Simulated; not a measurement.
Spin states of BH ([BH]). Each multiplicity (1, 3) was relaxed separately, from its own r2SCANh/def2-TZVP geometry; that of the singlet:

```xyz
2

B      0.6135    -0.0089     0.0007
H     -0.6135     0.0089    -0.0007
```

Charge 0. Energies are electronic, without zero-point terms. Runs at multiplicity 5 are not shown (unconverged, doubtful or too high), so this orders the listed states alone. The multiplicity alone is fixed; the spatial state is the one that the search reached.

Q: Which multiplicity is lowest with frozen-core CCSD(T)/def2-TZVP (restricted for the singlet, unrestricted otherwise), and by how much?

A: Singlet < triplet. The singlet lies lowest; the triplet follows 30.0 kcal/mol above it.

| state | ΔE (kcal/mol) | <S²> of the reference | point group | bonding | Hessian |
|---|---|---|---|---|---|
| singlet | 0.0 | 0.00 | C∞v | same bonds | minimum |
| triplet | 30.0 | 2.00 | C∞v | same bonds | minimum |

- singlet: Bonds (Å): B1–H2 1.236.
- triplet: Distances (Å): B1–H2 1.195.

singlet: The log notes that the restricted HF determinant, a minimum among restricted ones, is lowered by spin polarisation, as is common in HF with low-lying triplets, stretched bonds or diradicals.
